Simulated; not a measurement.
C₄H₅F, SMILES `C=C1CC1F`. The species carries charge 0 and has multiplicity 1.

Z-matrix (Å, degrees):
```
C
C 1 1.468
C 1 1.511 2 58.3
H 1 1.086 2 116.7 3 -106.0
H 1 1.086 2 120.8 3 106.1
C 2 1.314 1 149.0 3 174.9
F 3 1.365 1 118.3 2 -109.1
H 3 1.086 1 119.0 2 110.4
H 6 1.085 2 121.0 1 -173.9
H 6 1.085 2 121.4 1 5.5
```

Q: List the harmonic frequencies (cm⁻¹, unscaled) at PBE0-D4/def2-TZVP. (Estimate.)

A: The calculation gave: 183, 321, 375, 492, 671, 771, 865, 932, 951, 1003, 1047, 1091, 1124, 1148, 1196, 1359, 1422, 1471, 1859, 3122, 3149, 3164, 3206, 3236.

Q: Is this a minimum?

A: Yes, all 24 modes are real.

Q: Give the ideal-gas thermochemistry at 298.15 K and 1 bar (rigid rotor, harmonic oscillator; point group C1, symmetry number 1).

A: Zero-point energy 204.3 kJ/mol; H(298) − E = 219.7 kJ/mol; entropy 296.2 J/(mol·K), of which translation 162.2, rotation 105.7, vibration 28.3; G(298) − E = 131.4 kJ/mol.

Q: And at 400, 500, 600, 800 and 1000 K?

A: 
```json
{"T (K)": "400", "H − E (kJ/mol)": "229.1", "S (J/mol/K)": "323.1", "G − E (kJ/mol)": "99.9"}
{"T (K)": "500", "H − E (kJ/mol)": "240.4", "S (J/mol/K)": "348.2", "G − E (kJ/mol)": "66.3"}
{"T (K)": "600", "H − E (kJ/mol)": "253.3", "S (J/mol/K)": "371.7", "G − E (kJ/mol)": "30.3"}
{"T (K)": "800", "H − E (kJ/mol)": "283.0", "S (J/mol/K)": "414.3", "G − E (kJ/mol)": "-48.4"}
{"T (K)": "1000", "H − E (kJ/mol)": "316.5", "S (J/mol/K)": "451.6", "G − E (kJ/mol)": "-135.1"}
```

Q: Rotational constants (cm⁻¹)?

A: 0.3317, 0.1397, 0.1093.

Wall times of runs on this molecule (10 atoms): PBE0-D4/def2-TZVP relaxation, 51 s; PBE0-D4/def2-TZVP vibrational analysis, 4.7 min. They ran on 2 threads of Intel Xeon Platinum 8259CL. The hosts were shared, so the times are rough. The program was a development build.
